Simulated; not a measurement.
Input for the program: R-PBE/def2-TZVPP on C3H4 (SMILES C=C=C).

Input:
```yaml
crystal:
  periodic: [false, false, false]
  atoms:
    - {symbol: C, position_ang: [1.30041190, 0.02564420, -0.13972283]}
    - {symbol: C, position_ang: [-0.00000000, 0.00000000, -0.00000000]}
    - {symbol: C, position_ang: [-1.30041190, -0.02564420, 0.13972282]}
    - {symbol: H, position_ang: [1.81815258, -0.69998200, -0.77045367]}
    - {symbol: H, position_ang: [1.91159974, 0.77353295, 0.36971024]}
    - {symbol: H, position_ang: [-1.95474454, 0.53492567, -0.53111279]}
    - {symbol: H, position_ang: [-1.77500779, -0.60847661, 0.93185622]}
basis:
  gaussian:
    orbitals: def2-TZVPP
hamiltonian:
  xc: {name: PBE}
accuracy: high
phonons: {}
scf: {lower_state_search: off}
```

The log:

```
WARN dft: RAYON_NUM_THREADS=4 ignored (pool sized by the plan → 4); use --threads N
Functional definition: PBE
these checks for a lower state are left out or cut short: stability, starts, cluster_reference, orbital_swaps, neighbouring_geometries, increment
integrals: 0.36 GiB planned
2755 factors; integrals over basis functions are off by at most 2.0e-9 eV
mean field: 0.68 GiB planned
mean field evaluation 1: about -3161.9954 eV, gradient 6.1e1 eV
mean field evaluation 2: about -3154.4716 eV, gradient 7.8e1 eV
mean field evaluation 4: about -3170.9204 eV, gradient 1.2e1 eV
mean field evaluation 8: about -3171.2373 eV, gradient 6.3e-2 eV
mean field evaluation 16: about -3171.2373 eV, gradient 1.6e-6 eV
mean field -3171.23726211 eV, -116.5408198408 hartree, gradient 7.4e-9 eV, S^2 0.000000; 0 other end points of the search recorded, 0 dependent functions left out
the calculation of the forces begins
reference -3171.23726540 eV, -116.5408199615 hartree; 11, 11 occupied and 138, 138 virtual orbitals, 2755 factors
these checks for a lower state are left out or cut short: stability, starts, cluster_reference, orbital_swaps, neighbouring_geometries, increment
integrals: 0.36 GiB planned
2755 factors; integrals over basis functions are off by at most 2.0e-9 eV
mean field: 0.68 GiB planned
mean field -3171.23711339 eV, -116.5408143753 hartree, gradient 7.1e-8 eV, S^2 0.000000; 0 other end points of the search recorded, 0 dependent functions left out
the calculation of the forces begins
reference -3171.23711667 eV, -116.5408144960 hartree; 11, 11 occupied and 138, 138 virtual orbitals, 2755 factors
these checks for a lower state are left out or cut short: stability, starts, cluster_reference, orbital_swaps, neighbouring_geometries, increment
integrals: 0.36 GiB planned
2755 factors; integrals over basis functions are off by at most 2.0e-9 eV
mean field: 0.68 GiB planned
mean field evaluation 32: about -3171.2371 eV, gradient 6.9e-8 eV
mean field -3171.23711373 eV, -116.5408143880 hartree, gradient 6.9e-8 eV, S^2 0.000000; 0 other end points of the search recorded, 0 dependent functions left out
the calculation of the forces begins
reference -3171.23711702 eV, -116.5408145087 hartree; 11, 11 occupied and 138, 138 virtual orbitals, 2755 factors
these checks for a lower state are left out or cut short: stability, starts, cluster_reference, orbital_swaps, neighbouring_geometries, increment
integrals: 0.36 GiB planned
2755 factors; integrals over basis functions are off by at most 2.0e-9 eV
mean field: 0.68 GiB planned
mean field -3171.23711399 eV, -116.5408143976 hartree, gradient 7.9e-8 eV, S^2 0.000000; 0 other end points of the search recorded, 0 dependent functions left out
the calculation of the forces begins
reference -3171.23711728 eV, -116.5408145182 hartree; 11, 11 occupied and 138, 138 virtual orbitals, 2755 factors
these checks for a lower state are left out or cut short: stability, starts, cluster_reference, orbital_swaps, neighbouring_geometries, increment
integrals: 0.36 GiB planned
2755 factors; integrals over basis functions are off by at most 2.0e-9 eV
mean field: 0.68 GiB planned
mean field -3171.23711399 eV, -116.5408143976 hartree, gradient 7.9e-8 eV, S^2 0.000000; 0 other end points of the search recorded, 0 dependent functions left out
the calculation of the forces begins
reference -3171.23711728 eV, -116.5408145183 hartree; 11, 11 occupied and 138, 138 virtual orbitals, 2755 factors
these checks for a lower state are left out or cut short: stability, starts, cluster_reference, orbital_swaps, neighbouring_geometries, increment
integrals: 0.36 GiB planned
2755 factors; integrals over basis functions are off by at most 2.0e-9 eV
mean field: 0.68 GiB planned
mean field -3171.23711373 eV, -116.5408143880 hartree, gradient 6.9e-8 eV, S^2 0.000000; 0 other end points of the search recorded, 0 dependent functions left out
the calculation of the forces begins
reference -3171.23711702 eV, -116.5408145087 hartree; 11, 11 occupied and 138, 138 virtual orbitals, 2755 factors
these checks for a lower state are left out or cut short: stability, starts, cluster_reference, orbital_swaps, neighbouring_geometries, increment
integrals: 0.36 GiB planned
2755 factors; integrals over basis functions are off by at most 2.0e-9 eV
mean field: 0.68 GiB planned
mean field -3171.23711339 eV, -116.5408143753 hartree, gradient 7.1e-8 eV, S^2 0.000000; 0 other end points of the search recorded, 0 dependent functions left out
the calculation of the forces begins
reference -3171.23711667 eV, -116.5408144960 hartree; 11, 11 occupied and 138, 138 virtual orbitals, 2755 factors
these checks for a lower state are left out or cut short: stability, starts, cluster_reference, orbital_swaps, neighbouring_geometries, increment
integrals: 0.36 GiB planned
2755 factors; integrals over basis functions are off by at most 2.0e-9 eV
mean field: 0.68 GiB planned
mean field -3171.23717924 eV, -116.5408167953 hartree, gradient 4.8e-8 eV, S^2 0.000000; 0 other end points of the search recorded, 0 dependent functions left out
the calculation of the forces begins
reference -3171.23718252 eV, -116.5408169160 hartree; 11, 11 occupied and 138, 138 virtual orbitals, 2755 factors
these checks for a lower state are left out or cut short: stability, starts, cluster_reference, orbital_swaps, neighbouring_geometries, increment
integrals: 0.36 GiB planned
2755 factors; integrals over basis functions are off by at most 2.0e-9 eV
mean field: 0.68 GiB planned
mean field evaluation 64: about -3171.2347 eV, gradient 1.4e-1 eV
mean field -3171.23718002 eV, -116.5408168240 hartree, gradient 4.9e-8 eV, S^2 0.000000; 0 other end points of the search recorded, 0 dependent functions left out
the calculation of the forces begins
reference -3171.23718331 eV, -116.5408169447 hartree; 11, 11 occupied and 138, 138 virtual orbitals, 2755 factors
these checks for a lower state are left out or cut short: stability, starts, cluster_reference, orbital_swaps, neighbouring_geometries, increment
integrals: 0.36 GiB planned
2755 factors; integrals over basis functions are off by at most 2.0e-9 eV
mean field: 0.68 GiB planned
mean field -3171.23724241 eV, -116.5408191167 hartree, gradient 2.8e-8 eV, S^2 0.000000; 0 other end points of the search recorded, 0 dependent functions left out
the calculation of the forces begins
reference -3171.23724569 eV, -116.5408192374 hartree; 11, 11 occupied and 138, 138 virtual orbitals, 2755 factors
these checks for a lower state are left out or cut short: stability, starts, cluster_reference, orbital_swaps, neighbouring_geometries, increment
integrals: 0.36 GiB planned
2755 factors; integrals over basis functions are off by at most 2.0e-9 eV
mean field: 0.68 GiB planned
mean field -3171.23724258 eV, -116.5408191231 hartree, gradient 2.8e-8 eV, S^2 0.000000; 0 other end points of the search recorded, 0 dependent functions left out
the calculation of the forces begins
reference -3171.23724587 eV, -116.5408192437 hartree; 11, 11 occupied and 138, 138 virtual orbitals, 2755 factors
these checks for a lower state are left out or cut short: stability, starts, cluster_reference, orbital_swaps, neighbouring_geometries, increment
integrals: 0.36 GiB planned
2755 factors; integrals over basis functions are off by at most 2.0e-9 eV
mean field: 0.68 GiB planned
mean field -3171.23719184 eV, -116.5408172584 hartree, gradient 4.5e-8 eV, S^2 0.000000; 0 other end points of the search recorded, 0 dependent functions left out
the calculation of the forces begins
reference -3171.23719512 eV, -116.5408173791 hartree; 11, 11 occupied and 138, 138 virtual orbitals, 2755 factors
these checks for a lower state are left out or cut short: stability, starts, cluster_reference, orbital_swaps, neighbouring_geometries, increment
integrals: 0.36 GiB planned
2755 factors; integrals over basis functions are off by at most 2.0e-9 eV
mean field: 0.68 GiB planned
mean field evaluation 96: about -3171.2372 eV, gradient 5.5e-8 eV
mean field -3171.23719124 eV, -116.5408172362 hartree, gradient 5.5e-8 eV, S^2 0.000000; 0 other end points of the search recorded, 0 dependent functions left out
the calculation of the forces begins
reference -3171.23719452 eV, -116.5408173568 hartree; 11, 11 occupied and 138, 138 virtual orbitals, 2755 factors
these checks for a lower state are left out or cut short: stability, starts, cluster_reference, orbital_swaps, neighbouring_geometries, increment
integrals: 0.36 GiB planned
2755 factors; integrals over basis functions are off by at most 2.0e-9 eV
mean field: 0.68 GiB planned
mean field -3171.23723661 eV, -116.5408189036 hartree, gradient 3.1e-8 eV, S^2 0.000000; 0 other end points of the search recorded, 0 dependent functions left out
the calculation of the forces begins
reference -3171.23723989 eV, -116.5408190243 hartree; 11, 11 occupied and 138, 138 virtual orbitals, 2755 factors
these checks for a lower state are left out or cut short: stability, starts, cluster_reference, orbital_swaps, neighbouring_geometries, increment
integrals: 0.36 GiB planned
2755 factors; integrals over basis functions are off by at most 2.0e-9 eV
mean field: 0.68 GiB planned
mean field -3171.23723647 eV, -116.5408188986 hartree, gradient 3.1e-8 eV, S^2 0.000000; 0 other end points of the search recorded, 0 dependent functions left out
the calculation of the forces begins
reference -3171.23723976 eV, -116.5408190193 hartree; 11, 11 occupied and 138, 138 virtual orbitals, 2755 factors
Total energy: -3171.23726540 eV, -116.5408199615 hartree
Atom 0 at     1.300412     0.025644    -0.139723 Å, force     0.000009     0.000000    -0.000001 eV/Å
Atom 1 at     0.000000     0.000000     0.000000 Å, force     0.000000     0.000000    -0.000000 eV/Å
Atom 2 at    -1.300412    -0.025644     0.139723 Å, force    -0.000009    -0.000000     0.000001 eV/Å
Atom 3 at     1.818153    -0.699982    -0.770454 Å, force    -0.000028    -0.000029    -0.000019 eV/Å
Atom 4 at     1.911600     0.773533     0.369710 Å, force    -0.000025     0.000028     0.000025 eV/Å
Atom 5 at    -1.954745     0.534926    -0.531113 Å, force     0.000023     0.000022    -0.000031 eV/Å
Atom 6 at    -1.775008    -0.608477     0.931856 Å, force     0.000030    -0.000021     0.000025 eV/Å
Dipole moment:    -0.000000    -0.000000     0.000000 e Å
Vibrations: 360.52 360.52 820.95 820.95 858.50 975.85 975.86 1085.91 1371.06 1428.19 1999.40 3057.86 3061.94 3133.21 3133.22 cm⁻¹, zero-point energy 1.453338 eV
Checks for a lower state left out: stability, starts, cluster_reference, orbital_swaps, neighbouring_geometries, increment
```

The run converged.

Cost: very roughly 2.0 core-minutes.
